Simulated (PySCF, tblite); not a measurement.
# C5H8: changes of charge, electronic excitations, EPR parameters

What do calculations give for the changes of charge, electronic excitations, EPR parameters of C5H8 (`CC1(C)C=C1`)?

Computed with tblite 0.8.0 and PySCF 2.14.0 and routines of our own; the level stands in each step. Atoms count from 0.

## 1. The starting structure

13 atoms, charge 0, multiplicity 1; geometry from: start built from the parent or by distance geometry.

## 2. Optimising the geometry with GFN2-xTB

The job: settings as JSON, then the geometry in Å.

```
{"job": {"kind": "relax", "xc": "GFN2-xTB", "basis": "xTB"}, "charge": 0, "multiplicity": 1}
C     -0.244700     1.385500     0.185200
C     -0.085500    -0.068900    -0.079800
C      1.361400    -0.531600    -0.005500
C     -1.200600    -0.903100     0.396800
C     -1.021600    -0.854000    -0.905000
H      0.251600     1.625500     1.140700
H     -1.292100     1.735900     0.285700
H      0.298200     1.948400    -0.608100
H      1.422000    -1.566600     0.383800
H      1.862100    -0.412000    -0.972100
H      1.834100     0.157300     0.730700
H     -1.783400    -1.323400     1.269900
H     -1.410400    -1.192200    -1.857900
```

Launch:

```console
$ OMP_NUM_THREADS=1 python redox_run.py task.json out
```

One launch serves the whole session: the jobs run in the order shown.

The program printed:

```text
step      E/eV     max force
  0    -399.26004    2.386
  1    -399.42434    1.730
  2    -399.47019    1.641
  3    -399.50346    0.370
  4    -399.52017    0.382
  5    -399.53146    0.321
  6    -399.53769    0.213
  7    -399.54358    0.209
  8    -399.54935    0.275
  9    -399.55663    0.275
 10    -399.56398    0.215
 11    -399.57043    0.188
 12    -399.57517    0.158
 13    -399.57855    0.137
 14    -399.58113    0.113
 15    -399.58298    0.098
 16    -399.58426    0.080
 17    -399.58514    0.077
 18    -399.58573    0.063
 19    -399.58614    0.055
 20    -399.58650    0.057
 21    -399.58687    0.051
 22    -399.58728    0.064
 23    -399.58774    0.059
 24    -399.58836    0.094
 25    -399.58933    0.116
 26    -399.59068    0.108
 27    -399.59202    0.118
 28    -399.59297    0.091
 29    -399.59366    0.068
 30    -399.59416    0.061
 31    -399.59465    0.055
 32    -399.59522    0.058
 33    -399.59593    0.081
 34    -399.59691    0.098
 35    -399.59814    0.103
 36    -399.59939    0.109
 37    -399.60044    0.092
 38    -399.60142    0.090
 39    -399.60221    0.104
 40    -399.60297    0.135
 41    -399.60396    0.089
 42    -399.60507    0.076
 43    -399.60558    0.068
 44    -399.60630    0.064
 45    -399.60682    0.062
 46    -399.60720    0.040
 47    -399.60735    0.025
 48    -399.60742    0.021
 49    -399.60748    0.018
 50    -399.60752    0.023
 51    -399.60757    0.017
 52    -399.60763    0.017
 53    -399.60767    0.020
 54    -399.60772    0.017
 55    -399.60777    0.015
 56    -399.60781    0.018
 57    -399.60786    0.019
 58    -399.60789    0.016
 59    -399.60793    0.012
 60    -399.60795    0.012
 61    -399.60797    0.009
```

The steps of the relaxation: (not every step is listed)

| step | energy from step 0 (eV) | largest force (eV/Å) |
| --- | --- | --- |
| 0 | 0.0000 | 2.3864 |
| 1 | -0.1643 | 1.7298 |
| 2 | -0.2101 | 1.6410 |
| 3 | -0.2434 | 0.3705 |
| 4 | -0.2601 | 0.3818 |
| 5 | -0.2714 | 0.3210 |
| 6 | -0.2776 | 0.2126 |
| 7 | -0.2835 | 0.2087 |
| 8 | -0.2893 | 0.2753 |
| 12 | -0.3151 | 0.1576 |
| 16 | -0.3242 | 0.0802 |
| 20 | -0.3265 | 0.0575 |
| 24 | -0.3283 | 0.0937 |
| 28 | -0.3329 | 0.0914 |
| 32 | -0.3352 | 0.0582 |
| 36 | -0.3394 | 0.1091 |
| 40 | -0.3429 | 0.1350 |
| 44 | -0.3463 | 0.0645 |
| 48 | -0.3474 | 0.0213 |
| 52 | -0.3476 | 0.0173 |
| 56 | -0.3478 | 0.0180 |
| 57 | -0.3478 | 0.0186 |
| 58 | -0.3478 | 0.0155 |
| 59 | -0.3479 | 0.0121 |
| 60 | -0.3479 | 0.0117 |
| 61 | -0.3479 | 0.0086 |

Close pairs (by a distance rule), those that changed most:

| bond | before (Å) | after (Å) | change (Å) |
| --- | --- | --- | --- |
| C3–H11 | 1.131 | 1.063 | -0.068 |
| C0–C1 | 1.487 | 1.517 | +0.031 |
| C1–C3 | 1.472 | 1.501 | +0.029 |
| C1–C4 | 1.474 | 1.501 | +0.026 |
| C0–H7 | 1.114 | 1.089 | -0.025 |
| C2–H10 | 1.114 | 1.089 | -0.024 |
| C0–H6 | 1.109 | 1.088 | -0.021 |
| C4–H12 | 1.083 | 1.063 | -0.021 |

The next job starts from the end point, and lists it.

## 3. Vibrational analysis with GFN2-xTB

The job: settings as JSON, then the geometry in Å.

```
{"job": {"kind": "ir", "xc": "GFN2-xTB", "basis": "xTB"}, "charge": 0, "multiplicity": 1}
C     -0.235780     1.436171     0.108489
C     -0.087705    -0.068863    -0.015903
C      1.353739    -0.539991     0.032940
C     -1.178121    -0.964943     0.494320
C     -1.097154    -0.854303    -0.800675
H      0.119528     1.775450     1.080999
H     -1.277931     1.729097     0.001567
H      0.347316     1.942970    -0.659378
H      1.404865    -1.625240    -0.025007
H      1.920880    -0.123152    -0.798734
H      1.828690    -0.219229     0.959279
H     -1.650317    -1.375016     1.353382
H     -1.456787    -1.111979    -1.766734
```

The program printed:

```text
mode    cm-1     km/mol
  1     140.2      0.00
  2     170.9      0.09
  3     349.5      0.00
  4     353.5      0.05
  5     379.0      3.48
  6     398.6      0.15
  7     689.0      0.00
  8     734.8     28.69
  9     774.2      0.40
 10     825.7      0.00
 11     934.8      5.94
 12     951.0      9.00
 13     972.6      1.44
 14    1010.7      0.00
 15    1033.8      7.50
 16    1119.4      2.20
 17    1205.5     37.29
 18    1357.2     20.87
 19    1403.9      5.34
 20    1415.0      0.36
 21    1491.6      0.00
 22    1495.2      1.39
 23    1501.4      4.19
 24    1505.3      0.86
 25    1759.4     18.21
 26    3003.6      0.75
 27    3005.8     73.44
 28    3012.9      3.10
 29    3019.2     76.94
 30    3032.9     52.98
 31    3035.0     27.37
 32    3212.2     17.22
 33    3234.8     14.06
ZPE 290.266  H(298)-E 308.812  G(298)-E 216.947 kJ/mol  S 308.12 J/(mol K)
```

Which atoms move in the most intense modes:

| cm⁻¹ | km/mol | atoms |
| --- | --- | --- |
| 735 | 28.7 | H11 40 %, H12 39 % |
| 1206 | 37.3 | C1 64 % |
| 1357 | 20.9 | C1 63 % |
| 1759 | 18.2 | C4 42 %, C3 42 % |
| 3006 | 73.4 | H5 35 %, H9 31 %, H10 13 %, H7 12 % |
| 3019 | 76.9 | H7 32 %, H10 27 %, H9 18 %, H5 18 % |
| 3033 | 53.0 | H8 85 % |
| 3035 | 27.4 | H6 86 % |

## 4. Geometry optimisation at PBE0-D3(BJ)/def2-SVP

The job, as its differences from that of step 3:

```diff
@@ -1,2 +1,2 @@
-{"job": {"kind": "ir", "xc": "GFN2-xTB", "basis": "xTB"}, "charge": 0, "multiplicity": 1}
+{"job": {"xc": "PBE0", "basis": "def2-SVP", "d3": "d3bj", "grid": 1, "kind": "geom"}, "charge": 0, "multiplicity": 1}
 C     -0.235780     1.436171     0.108489
```

The program printed:

```text
step   0  E = -194.88151008  max force = 0.020091
step   1  E = -194.88318417  max force = 0.003803
step   2  E = -194.88321363  max force = 0.000200
step   3  E = -194.88321894  max force = 0.000453
step   4  E = -194.88322044  max force = 0.000323
optimisation converged
```

Wall time 18 s (1 thread of Arm Neoverse V1, shared host); peak memory 0.46 GiB.

The steps of the relaxation:

| step | energy from step 0 (eV) | largest force component (eV/Å) |
| --- | --- | --- |
| 0 | 0.0000 | 1.0331 |
| 1 | -0.0456 | 0.1956 |
| 2 | -0.0464 | 0.0103 |
| 3 | -0.0465 | 0.0233 |
| 4 | -0.0465 | 0.0166 |

Close pairs (by a distance rule), those that changed most:

| bond | before (Å) | after (Å) | change (Å) |
| --- | --- | --- | --- |
| C4–H12 | 1.063 | 1.088 | +0.025 |
| C3–H11 | 1.063 | 1.088 | +0.025 |
| C0–H7 | 1.089 | 1.103 | +0.014 |
| C2–H10 | 1.089 | 1.103 | +0.014 |
| C2–H9 | 1.090 | 1.103 | +0.014 |
| C0–H5 | 1.090 | 1.103 | +0.014 |
| C0–H6 | 1.088 | 1.100 | +0.012 |
| C2–H8 | 1.088 | 1.100 | +0.012 |

The end geometry stands in the next job.

| at the end point | value |
| --- | --- |
| point group (found at 0.08 Å tolerance) | C2v |
| rotational constants (GHz, main isotopes) | 6.899, 5.359, 3.864 |
| dipole moment (D) | 0.32 |

## 5. Harmonic vibrations (C₅H₈): PBE0-D3(BJ)/def2-SVP

The job: settings as JSON, then the geometry in Å.

```
{"job": {"xc": "PBE0", "basis": "def2-SVP", "d3": "d3bj", "grid": 2, "kind": "hessian"}, "charge": 0, "multiplicity": 1}
C     -0.236920     1.434819     0.096276
C     -0.090102    -0.071854    -0.015910
C      1.352633    -0.537300     0.062447
C     -1.193212    -0.969550     0.474430
C     -1.088175    -0.862790    -0.816608
H      0.169733     1.802938     1.053489
H     -1.291998     1.738626     0.034266
H      0.314900     1.948027    -0.709537
H      1.423639    -1.631817    -0.016971
H      1.956431    -0.095583    -0.748390
H      1.816830    -0.232351     1.015644
H     -1.696894    -1.389129     1.342446
H     -1.440024    -1.129445    -1.810741
```

The program printed:

```text
coarse grid: 10392 points
cycle   1  E = -194.8154913025  dE =  5.191e-01  |g| = 3.549e-01  |ddm| = 3.624e+00
cycle   2  E = -194.8139245728  dE =  1.567e-03  |g| = 3.738e-01  |ddm| = 8.947e-01
cycle   3  E = -194.8521855429  dE = -3.826e-02  |g| = 4.062e-02  |ddm| = 4.809e-01
cycle   4  E = -194.8524770030  dE = -2.915e-04  |g| = 2.093e-02  |ddm| = 6.423e-02
cycle   5  E = -194.8525843182  dE = -1.073e-04  |g| = 1.556e-03  |ddm| = 2.471e-02
cycle   6  E = -194.8525849488  dE = -6.307e-07  |g| = 1.494e-04  |ddm| = 2.420e-03
final grid: 99016 points
cycle   7  E = -194.8831874409  dE = -2.117e-05  |g| = 6.367e-03  |ddm| = 2.396e-02
cycle   8  E = -194.8831847995  dE =  2.641e-06  |g| = 7.177e-03  |ddm| = 1.595e-02
cycle   9  E = -194.8831987708  dE = -1.397e-05  |g| = 7.218e-04  |ddm| = 8.818e-03
cycle  10  E = -194.8831988979  dE = -1.271e-07  |g| = 8.994e-05  |ddm| = 9.093e-04
cycle  11  E = -194.8831988996  dE = -1.664e-09  |g| = 3.689e-05  |ddm| = 1.100e-04
cycle  12  E = -194.8831988999  dE = -2.657e-10  |g| = 1.805e-05  |ddm| = 5.225e-05
cycle  13  E = -194.8831988999  dE = -8.379e-11  |g| = 5.773e-07  |ddm| = 1.866e-05
converged SCF energy = -194.8831988999

mode    cm-1
  1     181.0
  2     212.7
  3     366.4
  4     370.2
  5     388.7
  6     413.6
  7     633.4
  8     742.0
  9     804.7
 10     887.5
 11     932.0
 12     945.3
 13     992.4
 14    1041.5
 15    1041.9
 16    1131.3
 17    1221.7
 18    1349.4
 19    1384.8
 20    1391.1
 21    1449.2
 22    1455.5
 23    1468.2
 24    1476.3
 25    1749.6
 26    3036.5
 27    3040.2
 28    3119.5
 29    3120.8
 30    3154.0
 31    3155.3
 32    3265.6
 33    3312.8
ZPE 294.491  H(298)-E 312.510  G(298)-E 221.948 kJ/mol  S 303.75 J/(mol K)
```

Wall time 2.8 min (1 thread of Arm Neoverse V1, shared host); peak memory 1.6 GiB.

Zero-point energy 294.49 kJ/mol (xTB gave 290.27).

## 6. Single point (C₅H₈): wB97X-D3(BJ)/ma-def2-TZVP

Geometry: PBE0-D3(BJ)/def2-SVP.

The job, as its differences from that of step 5:

```diff
@@ -1,2 +1,2 @@
-{"job": {"xc": "PBE0", "basis": "def2-SVP", "d3": "d3bj", "grid": 2, "kind": "hessian"}, "charge": 0, "multiplicity": 1}
+{"job": {"kind": "sp", "xc": "wB97X", "basis": "ma-def2-TZVP", "d3": "d3bj", "grid": 2}, "charge": 0, "multiplicity": 1}
 C     -0.236920     1.434819     0.096276
```

The program printed:

```text
coarse grid: 10392 points
cycle   1  E = -195.4280649937  dE =  8.104e-01  |g| = 2.445e-01  |ddm| = 2.680e+00
cycle   2  E = -195.4441311206  dE = -1.607e-02  |g| = 1.086e-01  |ddm| = 4.800e-01
cycle   3  E = -195.4468943784  dE = -2.763e-03  |g| = 3.352e-02  |ddm| = 1.691e-01
cycle   4  E = -195.4472092270  dE = -3.148e-04  |g| = 8.053e-03  |ddm| = 6.872e-02
cycle   5  E = -195.4472253769  dE = -1.615e-05  |g| = 2.806e-03  |ddm| = 1.881e-02
cycle   6  E = -195.4472276125  dE = -2.236e-06  |g| = 3.210e-04  |ddm| = 7.384e-03
final grid: 99016 points
cycle   7  E = -195.4315735391  dE = -4.194e-05  |g| = 2.384e-03  |ddm| = 6.939e-02
cycle   8  E = -195.4315745863  dE = -1.047e-06  |g| = 1.408e-03  |ddm| = 7.287e-03
cycle   9  E = -195.4315750367  dE = -4.504e-07  |g| = 2.589e-04  |ddm| = 1.536e-03
cycle  10  E = -195.4315750560  dE = -1.933e-08  |g| = 1.169e-04  |ddm| = 8.113e-04
cycle  11  E = -195.4315750594  dE = -3.369e-09  |g| = 1.688e-05  |ddm| = 1.505e-04
converged SCF energy = -195.4315750594
```

Wall time 9.8 s (1 thread of Arm Neoverse V1, shared host); peak memory 0.77 GiB.

## 7. Single point (C5H8+ (doublet)): wB97X-D3(BJ)/ma-def2-TZVP

Geometry: PBE0-D3(BJ)/def2-SVP, that of another charge or spin state.

The job, as its differences from that of step 6:

```diff
@@ -1,2 +1,2 @@
-{"job": {"kind": "sp", "xc": "wB97X", "basis": "ma-def2-TZVP", "d3": "d3bj", "grid": 2}, "charge": 0, "multiplicity": 1}
+{"job": {"kind": "sp", "xc": "wB97X", "basis": "ma-def2-TZVP", "d3": "d3bj", "grid": 2}, "charge": 1, "multiplicity": 2}
 C     -0.236920     1.434819     0.096276
```

The program printed:

```text
final grid: 99016 points
cycle   1  E = -195.0856400615  dE = -1.257e-10  |g| = 4.178e-06  |ddm| = 1.768e-05
converged SCF energy = -195.0856400615
```

Wall time 47 s (1 thread of Arm Neoverse V1, shared host); peak memory 0.82 GiB.

## 8. Optimising the geometry with GFN2-xTB

This step treats C₅H₈+ (doublet), labelled `CC1(C)[CH][CH+]1` (the label fixes atoms and charge, not where charge and spin sit).

The job: settings as JSON, then the geometry in Å.

```
{"job": {"kind": "relax", "xc": "GFN2-xTB", "basis": "xTB"}, "charge": 1, "multiplicity": 2}
C     -0.220700     1.428700     0.091000
C     -0.100800    -0.063200    -0.038900
C      1.370100    -0.544900     0.065600
C     -1.195700    -0.954900     0.453800
C     -1.091400    -0.866600    -0.805300
H      0.158700     1.801200     1.044700
H     -1.291600     1.744500     0.023300
H      0.326300     1.957000    -0.704500
H      1.432600    -1.638700    -0.018200
H      1.947100    -0.098300    -0.743100
H      1.809900    -0.236300     1.008800
H     -1.705300    -1.395800     1.342300
H     -1.451200    -1.127100    -1.794100
```

The program printed:

```text
step      E/eV     max force
  0    -385.79566    5.090
  1    -386.00894    4.718
  2    -386.13172    1.623
  3    -386.16458    0.405
  4    -386.17394    0.376
  5    -386.20816    0.358
  6    -386.21480    0.226
  7    -386.22026    0.161
  8    -386.22439    0.187
  9    -386.22856    0.247
 10    -386.23160    0.198
 11    -386.23394    0.090
 12    -386.23506    0.073
 13    -386.23562    0.058
 14    -386.23609    0.059
 15    -386.23661    0.056
 16    -386.23717    0.067
 17    -386.23775    0.063
 18    -386.23832    0.068
 19    -386.23875    0.051
 20    -386.23897    0.025
 21    -386.23905    0.021
 22    -386.23910    0.015
 23    -386.23912    0.010
 24    -386.22369    0.557
 25    -386.23709    0.601
 26    -386.24139    0.460
 27    -386.24499    0.116
 28    -386.24555    0.062
 29    -386.24573    0.034
 30    -386.24585    0.031
 31    -386.24593    0.020
 32    -386.24598    0.018
 33    -386.24602    0.013
 34    -386.24605    0.011
 35    -386.24608    0.014
 36    -386.24611    0.017
 37    -386.24616    0.018
 38    -386.24620    0.015
 39    -386.24623    0.013
 40    -386.24626    0.016
 41    -386.24630    0.022
 42    -386.24636    0.026
 43    -386.24644    0.024
 44    -386.24652    0.027
 45    -386.24663    0.031
 46    -386.24680    0.040
 47    -386.24705    0.050
 48    -386.24731    0.040
 49    -386.24747    0.023
 50    -386.24752    0.021
 51    -386.24756    0.021
 52    -386.24765    0.030
 53    -386.24779    0.038
 54    -386.24795    0.030
 55    -386.24805    0.031
 56    -386.24811    0.030
 57    -386.24818    0.025
 58    -386.24828    0.026
 59    -386.24837    0.021
 60    -386.24842    0.016
 61    -386.24845    0.012
 62    -386.24847    0.016
 63    -386.24850    0.014
 64    -386.24853    0.014
 65    -386.24855    0.012
 66    -386.24857    0.013
 67    -386.24861    0.018
 68    -386.24867    0.022
 69    -386.24876    0.025
 70    -386.24886    0.029
 71    -386.24899    0.029
 72    -386.24917    0.031
 73    -386.24940    0.033
 74    -386.24962    0.035
 75    -386.24982    0.044
 76    -386.24990    0.052
 77    -386.25018    0.039
 78    -386.25032    0.020
 79    -386.25042    0.014
 80    -386.25044    0.012
 81    -386.25046    0.009
```

The steps of the relaxation: (not every step is listed)

| step | energy from step 0 (eV) | largest force (eV/Å) |
| --- | --- | --- |
| 0 | 0.0000 | 5.0904 |
| 1 | -0.2133 | 4.7182 |
| 2 | -0.3361 | 1.6234 |
| 3 | -0.3689 | 0.4052 |
| 4 | -0.3783 | 0.3764 |
| 5 | -0.4125 | 0.3583 |
| 6 | -0.4191 | 0.2259 |
| 7 | -0.4246 | 0.1609 |
| 8 | -0.4287 | 0.1865 |
| 14 | -0.4404 | 0.0589 |
| 20 | -0.4433 | 0.0247 |
| 26 | -0.4457 | 0.4596 |
| 32 | -0.4503 | 0.0177 |
| 38 | -0.4505 | 0.0152 |
| 44 | -0.4509 | 0.0273 |
| 50 | -0.4519 | 0.0206 |
| 56 | -0.4524 | 0.0304 |
| 62 | -0.4528 | 0.0157 |
| 68 | -0.4530 | 0.0224 |
| 74 | -0.4540 | 0.0352 |
| 76 | -0.4542 | 0.0516 |
| 77 | -0.4545 | 0.0389 |
| 78 | -0.4547 | 0.0202 |
| 79 | -0.4548 | 0.0144 |
| 80 | -0.4548 | 0.0116 |
| 81 | -0.4548 | 0.0085 |

Close pairs (by a distance rule), those that changed most:

| bond | before (Å) | after (Å) | change (Å) |
| --- | --- | --- | --- |
| C1–C4 | 1.488 | 1.579 | +0.091 |
| C1–C3 | 1.496 | 1.580 | +0.084 |
| C1–C2 | 1.551 | 1.480 | -0.072 |
| C3–H11 | 1.115 | 1.065 | -0.050 |
| C0–H6 | 1.119 | 1.088 | -0.030 |
| C0–C1 | 1.502 | 1.479 | -0.023 |
| C4–H12 | 1.084 | 1.065 | -0.019 |
| C2–H8 | 1.099 | 1.088 | -0.010 |

The next job starts from the end point, and lists it.

## 9. Infrared spectrum with GFN2-xTB

The job: settings as JSON, then the geometry in Å.

```
{"job": {"kind": "ir", "xc": "GFN2-xTB", "basis": "xTB"}, "charge": 1, "multiplicity": 2}
C     -0.262572     1.425041     0.069428
C     -0.045494    -0.036091    -0.013243
C      1.332738    -0.566837     0.076667
C     -1.166874    -1.048004     0.448701
C     -1.167083    -0.817886    -0.803990
H     -0.195411     1.744102     1.118510
H     -1.244323     1.724918    -0.292149
H      0.517227     1.980784    -0.454034
H      1.359058    -1.631676     0.300304
H      1.840393    -0.428291    -0.887719
H      1.933637    -0.015277     0.801908
H     -1.393258    -1.534622     1.368322
H     -1.521812    -0.791574    -1.807647
```

The program printed:

```text
mode    cm-1     km/mol
  1      81.3      5.99
  2     115.1      1.22
  3     147.8      9.13
  4     339.0      8.26
  5     359.8      0.06
  6     381.5      2.64
  7     463.1      2.68
  8     607.2      4.35
  9     730.7      2.55
 10     781.5     42.51
 11     796.8      3.39
 12     827.0      8.44
 13     889.0      0.28
 14     958.3      6.16
 15     980.8      2.08
 16     988.1     53.04
 17    1184.2     28.63
 18    1269.6    124.62
 19    1329.3    120.97
 20    1348.7    153.84
 21    1354.4      2.03
 22    1376.2     75.34
 23    1416.8     36.19
 24    1428.2      1.16
 25    1802.1      2.12
 26    2898.8     74.50
 27    2900.8     10.99
 28    3001.7     28.63
 29    3006.7     15.95
 30    3043.1      6.18
 31    3044.0      0.82
 32    3183.3    124.98
 33    3224.1     78.18
ZPE 276.690  H(298)-E 297.581  G(298)-E 199.138 kJ/mol  S 330.18 J/(mol K)
```

The strongest bands and the atoms that carry them (share of the mass-weighted mode):

| cm⁻¹ | km/mol | atoms |
| --- | --- | --- |
| 988 | 53.0 | C1 18 %, H5 16 %, H9 16 % |
| 1270 | 124.6 | C1 62 % |
| 1329 | 121.0 | H7 25 %, H10 24 %, H5 19 %, H9 19 % |
| 1349 | 153.8 | H10 24 %, H7 23 %, H9 21 %, H5 20 % |
| 1376 | 75.3 | H6 25 %, H8 24 %, H5 22 %, H9 21 % |
| 2899 | 74.5 | H9 56 %, H5 36 % |
| 3183 | 125.0 | H12 47 %, H11 46 % |
| 3224 | 78.2 | H11 44 %, H12 43 % |

## 10. Relaxing the molecule at PBE0-D3(BJ)/def2-SVP

This step treats C₅H₈+ (doublet), labelled `CC1(C)[CH][CH+]1` (the label fixes atoms and charge, not where charge and spin sit).

The job, as its differences from that of step 9:

```diff
@@ -1,2 +1,2 @@
-{"job": {"kind": "ir", "xc": "GFN2-xTB", "basis": "xTB"}, "charge": 1, "multiplicity": 2}
+{"job": {"xc": "PBE0", "basis": "def2-SVP", "d3": "d3bj", "grid": 1, "kind": "geom"}, "charge": 1, "multiplicity": 2}
 C     -0.262572     1.425041     0.069428
```

The program printed:

```text
step   0  E = -194.55146993  max force = 0.026079
step   1  E = -194.55590183  max force = 0.007379
step   2  E = -194.55656268  max force = 0.005650
step   3  E = -194.55697250  max force = 0.001974
step   4  E = -194.55709114  max force = 0.001368
step   5  E = -194.55712061  max force = 0.001117
step   6  E = -194.55712212  max force = 0.000811
step   7  E = -194.55712622  max force = 0.000289
optimisation converged
```

Wall time 47 s (1 thread of Arm Neoverse V1, shared host); peak memory 0.48 GiB.

The steps of the relaxation:

| step | energy from step 0 (eV) | largest force component (eV/Å) |
| --- | --- | --- |
| 0 | 0.0000 | 1.3410 |
| 1 | -0.1206 | 0.3794 |
| 2 | -0.1386 | 0.2905 |
| 3 | -0.1497 | 0.1015 |
| 4 | -0.1530 | 0.0703 |
| 5 | -0.1538 | 0.0574 |
| 6 | -0.1538 | 0.0417 |
| 7 | -0.1539 | 0.0149 |

Close pairs (by a distance rule), those that changed most:

| bond | before (Å) | after (Å) | change (Å) |
| --- | --- | --- | --- |
| C1–C3 | 1.580 | 1.539 | -0.041 |
| C1–C4 | 1.579 | 1.538 | -0.041 |
| C0–C1 | 1.479 | 1.508 | +0.028 |
| C1–C2 | 1.480 | 1.508 | +0.028 |
| C3–H11 | 1.065 | 1.092 | +0.028 |
| C4–H12 | 1.065 | 1.092 | +0.028 |
| C3–C4 | 1.274 | 1.292 | +0.018 |
| C0–H6 | 1.088 | 1.097 | +0.009 |

The end geometry stands in the next job.

| at the end point | value |
| --- | --- |
| point group (found at 0.08 Å tolerance) | C2 |
| rotational constants (GHz, main isotopes) | 6.788, 5.566, 3.787 |
| ⟨S²⟩ | 0.756 |

[end of part 1 of 4]
